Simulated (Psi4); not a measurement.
# C2H5O (SMILES [CH2]OC) at UDSD-PBEP86/aug-cc-pVDZ (density fitting for correlation)

What is the vertical ionisation energy of C2H5O at UDSD-PBEP86/aug-cc-pVDZ (density fitting for correlation)? 

The results are computed with Psi4 1.11.

1 further run of the same task is left out (set aside as unsound or not needed).

## 1. The structure to begin with

C2H5O has 8 atoms, charge 0, and is taken as a doublet. SMILES: `[CH2]OC`. The shape is that of a PBE0-D4/def2-TZVP optimisation. This is one conformer, not always the lowest.

Bond lengths: C1–O2 1.345 Å, O2–C3 1.409 Å, C1–H4 1.086 Å, C1–H5 1.081 Å, C3–H6 1.096 Å, C3–H7 1.089 Å, C3–H8 1.095 Å. Angles: C1–O2–C3 114.8°, O2–C1–H4 118.6°, O2–C1–H5 114.1°, O2–C3–H6 110.8°, O2–C3–H7 107.3°, O2–C3–H8 110.8°, H4–C1–H5 121.7°, H6–C3–H7 109.3°, H6–C3–H8 109.1°, H7–C3–H8 109.5°.

## 2. A single-point energy at UDSD-PBEP86/aug-cc-pVDZ (density fitting for correlation)

The input, job.in:

```
memory 1600 MB

molecule {
  0 2
  C     -1.10832437     1.72513098    -1.37685445
  O      1.11096999     0.60055496    -0.85472313
  C      0.95487861    -1.43260138     0.85717977
  H     -2.63919151     1.55392179    -0.02135391
  H     -0.95450067     3.33631147    -2.62180603
  H      0.13813898    -0.81692860     2.65884466
  H      2.87143885    -2.11120203     1.17540965
  H     -0.19936611    -2.96309056     0.07785672
  units bohr
  symmetry c1
}

set reference uks
set puream true
set e_convergence 1e-09
set d_convergence 1e-08
set scf_type pk
set dft_radial_points 99
set dft_spherical_points 590
set num_frozen_docc 3
set maxiter 200

e, wfn = energy("dsd-pbep86/aug-cc-pVDZ", return_wfn=True)
```

The run is started by

```sh
$ psi4 -n 1 job.in job.out
```

job.out:

```text
[...]
  Running in c1 symmetry.
[...]
  Nuclear repulsion =   77.767758158549839
[...]
  Multiplicity = 2
[...]
  Nalpha       = 13
  Nbeta        = 12
[...]
    Number of basis functions: 114
[...]
   @UKS iter   1:  -153.73189082481582   -6.11970e-01   3.40247e-03 ADIIS/DIIS
[...]
   @UKS iter  14:  -153.81986923558273   -2.98428e-12   4.05672e-09 DIIS
[...]
   @S^2 Observed:                7.582003340E-01
[...]
    Orbital Energies [Eh]
    ---------------------
    Alpha Occupied:
       1A    -20.102052     2A    -10.916594     3A    -10.909635
       4A     -1.307485     5A     -0.904897     6A     -0.792273
       7A     -0.621016     8A     -0.614352     9A     -0.600919
      10A     -0.498563    11A     -0.466064    12A     -0.445515
      13A     -0.276200
    Alpha Virtual:
      14A      0.024151    15A      0.039161    16A      0.045734
      17A      0.051562    18A      0.066887    19A      0.085677
      20A      0.110776    21A      0.123260    22A      0.133458
      23A      0.146259    24A      0.148065    25A      0.160163
[...]
  @UKS Final Energy:  -153.81986923558273
   => Energetics <=
    Nuclear Repulsion Energy =             77.7677581585498388
    One-Electron Energy =                -362.4067575486983515
    Two-Electron Energy =                 136.8837816258838700
    DFT Exchange-Correlation Energy =      -6.0646514713180881
    Empirical Dispersion Energy =           0.0000000000000000
    VV10 Nonlocal Energy =                  0.0000000000000000
    Total Energy =                       -153.8198692355827291
[...]
 Multipole Moments:
 ------------------------------------------------------------------------------------
     Multipole            Electronic (a.u.)      Nuclear  (a.u.)        Total (a.u.)
 ------------------------------------------------------------------------------------
 L = 1.  Multiply by 2.5417464519 to convert [e a0] to [Debye]
 Dipole X            :          1.0100506           -1.2205433           -0.2104928
 Dipole Y            :          0.9207678           -1.1625975           -0.2418297
 Dipole Z            :         -1.2281210            1.6544282            0.4263071
 Magnitude           :                                                    0.5334103
[...]
```

Run time: 74 s. Hardware: 1 thread of Intel Xeon Platinum 8259CL at 2.50GHz (Skylake/Cascade Lake), shared host; peak memory 0.68 GiB.

## 3. The singlet cation

The input, run_ase.py:

```python
import numpy as np
from ase.calculators.psi4 import Psi4
from ase import Atoms

mol = Atoms(['C', 'O', 'C', 'H', 'H', 'H', 'H', 'H'], positions=[
    [-0.586500, 0.912900, -0.728600],
    [0.587900, 0.317800, -0.452300],
    [0.505300, -0.758100, 0.453600],
    [-1.396600, 0.822300, -0.011300],
    [-0.505100, 1.765500, -1.387400],
    [0.073100, -0.432300, 1.407000],
    [1.519500, -1.117200, 0.622000],
    [-0.105500, -1.568000, 0.041200],
])
calc = Psi4(atoms=mol, method='dsd-pbep86', basis='aug-cc-pVDZ', memory='1600MB', num_threads=1, charge=1, multiplicity=1, label='calc', reference='rks')
calc.psi4.set_options({'puream': True, 'e_convergence': 1e-09, 'd_convergence': 1e-08, 'scf_type': 'pk', 'dft_radial_points': 99, 'dft_spherical_points': 590, 'num_frozen_docc': 3})
mol.calc = calc

print(f'energy: {mol.get_potential_energy():.6f} eV')
```

The run is started by

```sh
$ python run_ase.py
```

calc.dat:

```text
[...]
  Running in c1 symmetry.
[...]
  Nuclear repulsion =   77.767758162902197
[...]
  Multiplicity = 1
[...]
  Nalpha       = 12
  Nbeta        = 12
[...]
    Number of basis functions: 114
[...]
   @RKS iter   1:  -153.48022364807977   -3.60303e-01   2.83779e-03 ADIIS/DIIS
[...]
   @RKS iter  12:  -153.54162631151473   -5.34328e-12   4.90585e-09 DIIS
[...]
    Orbital Energies [Eh]
    ---------------------
    Doubly Occupied:
       1A    -20.440211     2A    -11.295485     3A    -11.138152
       4A     -1.612249     5A     -1.178534     6A     -1.059033
       7A     -0.916663     8A     -0.899779     9A     -0.845856
      10A     -0.775267    11A     -0.709645    12A     -0.688554
[...]
  @RKS Final Energy:  -153.54162631151473
   => Energetics <=
    Nuclear Repulsion Energy =             77.7677581629021972
    One-Electron Energy =                -355.2382133062920957
    Two-Electron Energy =                 129.8864185780307707
    DFT Exchange-Correlation Energy =      -5.9575897461555822
    Empirical Dispersion Energy =           0.0000000000000000
    VV10 Nonlocal Energy =                  0.0000000000000000
    Total Energy =                       -153.5416263115147331
[...]
 Multipole Moments:
 ------------------------------------------------------------------------------------
     Multipole            Electronic (a.u.)      Nuclear  (a.u.)        Total (a.u.)
 ------------------------------------------------------------------------------------
 L = 1.  Multiply by 2.5417464519 to convert [e a0] to [Debye]
 Dipole X            :          0.0669648           -1.2205433           -1.1535785
 Dipole Y            :          1.6279329           -1.1625975            0.4653355
 Dipole Z            :         -1.7205426            1.6544282           -0.0661145
 Magnitude           :                                                    1.2456531
[...]
```

The script printed:

```text
energy: -4184.967988 eV
```

Wall time 43 s (1 thread of Intel Xeon Platinum 8259CL at 2.50GHz (Skylake/Cascade Lake), shared host); peak memory 0.7 GiB.

## 4. Summary of results

Level: UDSD-PBEP86/aug-cc-pVDZ (density fitting for correlation), 3 core orbitals frozen.

| quantity | value |
| --- | --- |
| doublet C2H5O: total energy | -154.07075 Eh |
| doublet C2H5O: HOMO energy (SCF part's orbitals) (highest over α and β) | -7.52 eV |
| doublet C2H5O: LUMO energy (SCF part's orbitals) (lowest over α and β) | 0.66 eV |
| doublet C2H5O: ⟨S²⟩ | 0.758 |
| singlet cation: total energy | -153.79474 Eh |
| singlet cation: HOMO energy (SCF part's orbitals) | -18.74 eV |
| singlet cation: LUMO energy (SCF part's orbitals) | -7.58 eV |
| singlet cation: HOMO–LUMO gap (SCF part's orbitals) | 11.15 eV |
| vertical ionisation energy (to the singlet cation) | 7.511 eV |

**Reading.** Removing an electron at fixed nuclei costs 7.51 eV (725 kJ/mol). Only the singlet of the ionised species was computed; a triplet could lie lower.
